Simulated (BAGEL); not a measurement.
**UHF/6-31G(d) (density fitting with cc-pvqz-jkfit, spherical functions) run of SiCl (SMILES [Si]Cl)**

Aim: the vertical doublet–quartet gap of SiCl at UHF/6-31G* (density fitting with cc-pvqz-jkfit, spherical functions), from 2 runs. 

The results are computed with BAGEL 1.2.2.

6 further runs of the same task are left out: 2 that didn't finish, 4 set aside as unsound or not needed.

## Step 1: The system as given

The species is SiCl (2 atoms), meant as a doublet with charge 0. SMILES: `[Si]Cl`. The shape is that of a PBE0-D4/def2-TZVP optimisation.

Bond lengths: Si1–Cl2 2.067 Å.

## Step 2: A single-point energy at UHF/6-31G(d) (density fitting with cc-pvqz-jkfit, spherical functions)

input.json reads:

```json
{ "bagel" : [

{
  "title" : "molecule",
  "basis" : "6-31gs.json",
  "df_basis" : "cc-pvqz-jkfit",
  "angstrom" : true,
  "geometry" : [
    { "atom" : "Si", "xyz" : [    0.881810,   -0.293660,    0.452120 ] },
    { "atom" : "Cl", "xyz" : [   -0.881810,    0.293660,   -0.452120 ] }
  ]
},
{
  "title" : "uhf",
  "nopen" : 1
},
{
  "title" : "print",
  "file" : "orbitals.molden",
  "orbitals" : true
}

]}
```

The basis set 6-31G* is read from a file made from the Basis Set Exchange's data (not shown).

Launch:

```
BAGEL_NUM_THREADS=1 BAGEL input.json > input.out
```

The program printed:

```text
* using 1 threads per process

  ===============================================================
  ===============================================================

  *** Geometry ***

  { "atom" : "Si", "xyz" : [      1.666379,     -0.554937,      0.854383 ] },
  { "atom" : "Cl", "xyz" : [     -1.666379,      0.554937,     -0.854383 ] },

  Number of auxiliary basis functions:      296

  Since a DF basis is specified, we compute 2- and 3-index integrals:
    o Being stored without compression. Storage requirement is 0.003 GB

  Number of basis functions:       36
  Number of electrons      :       31

    * METHOD: MOLECULE                             0.06

  *** Open-shell HF ***

  === Nuclear Repulsion ===
    60.9276139950

      * DIIS with orbital gradients will be used.

  === UHF iteration (6-31gs.json) ===
      0       -748.33586535          0.02327270           0.02
      1       -748.37378783          0.01032651           0.02
      2       -748.38041664          0.00399698           0.02
      3       -748.38172670          0.00080753           0.02
      4       -748.38202053          0.00015308           0.02
      5       -748.38205036          0.00006213           0.03
      6       -748.38206122          0.00001773           0.03
      7       -748.38206316          0.00000986           0.03
      8       -748.38206432          0.00000157           0.03
      9       -748.38206438          0.00000056           0.03
     10       -748.38206439          0.00000017           0.03
     11       -748.38206439          0.00000008           0.03
     12       -748.38206439          0.00000004           0.02
     13       -748.38206439          0.00000001           0.03
    * SCF iteration converged.

    * S^2 (UHF) is 0.7640

    * Permanent dipole moment:
           (   -0.497493,     0.165675,    -0.255074) a.u.

    * METHOD: UHF                                  0.37

    * METHOD: PRINT                                0.00

  ===============================================================
```

Wall time 2.5 s (1 thread of Intel Xeon 6975P-C (Granite Rapids), shared host); peak memory 0.14 GiB.

## Step 3: The quartet, same level

hf.json reads:

```json
{ "bagel": [

{
  "title": "molecule",
  "basis": "6-31gs.json",
  "df_basis": "cc-pvqz-jkfit",
  "angstrom": true,
  "geometry": [
    { "atom": "Si", "xyz": [       0.881810,      -0.293660,       0.452120 ] },
    { "atom": "Cl", "xyz": [      -0.881810,       0.293660,      -0.452120 ] }
  ]
},

{
  "title": "uhf",
  "nopen": 3
},

{
  "title": "print",
  "file": "orbitals.molden",
  "orbitals": true
}

]}
```

The basis set 6-31G* is read from a file made from the Basis Set Exchange's data (not shown).

Launch:

```
BAGEL_NUM_THREADS=1 BAGEL hf.json > hf.out
```

The program printed:

```text
* using 1 threads per process

  ===============================================================
  ===============================================================

  *** Geometry ***

  { "atom" : "Si", "xyz" : [      1.666379,     -0.554937,      0.854383 ] },
  { "atom" : "Cl", "xyz" : [     -1.666379,      0.554937,     -0.854383 ] },

  Number of auxiliary basis functions:      296

  Since a DF basis is specified, we compute 2- and 3-index integrals:
    o Being stored without compression. Storage requirement is 0.003 GB

  Number of basis functions:       36
  Number of electrons      :       31

    * METHOD: MOLECULE                             0.08

  *** Open-shell HF ***

  === Nuclear Repulsion ===
    60.9276139950

      * DIIS with orbital gradients will be used.

  === UHF iteration (6-31gs.json) ===
      0       -748.24735297          0.01834724           0.02
      1       -748.29428202          0.00867116           0.02
      2       -748.30259911          0.00395966           0.03
      3       -748.30459628          0.00206900           0.02
      4       -748.30598967          0.00050570           0.02
      5       -748.30614689          0.00020490           0.03
      6       -748.30618991          0.00006174           0.03
      7       -748.30619808          0.00002788           0.03
      8       -748.30619991          0.00000901           0.03
      9       -748.30620008          0.00000313           0.03
     10       -748.30620009          0.00000067           0.02
     11       -748.30620009          0.00000021           0.02
     12       -748.30620009          0.00000006           0.02
     13       -748.30620009          0.00000002           0.02
     14       -748.30620009          0.00000001           0.02
    * SCF iteration converged.

    * S^2 (UHF) is 3.7535

    * Permanent dipole moment:
           (   -0.728337,     0.242550,    -0.373431) a.u.

    * METHOD: UHF                                  0.42

    * METHOD: PRINT                                0.00

  ===============================================================
```

It took 2.6 s on 1 thread of Intel Xeon 6975P-C (Granite Rapids), shared host; peak memory 0.14 GiB.

## Step 4: Outcome

Level: UHF/6-31G* (density fitting with cc-pvqz-jkfit, spherical functions).

| quantity | value |
| --- | --- |
| doublet: total energy | -748.38206 Eh |
| doublet: dipole moment | 1.48 D |
| doublet: ⟨S²⟩ | 0.764 |
| quartet: total energy | -748.30620 Eh |
| quartet: dipole moment | 2.17 D |
| quartet: ⟨S²⟩ | 3.753 |
| vertical energy of the quartet above the doublet | 2.064 eV |

What this shows: At this shape the quartet lies 2.06 eV (48 kcal/mol) above the doublet.
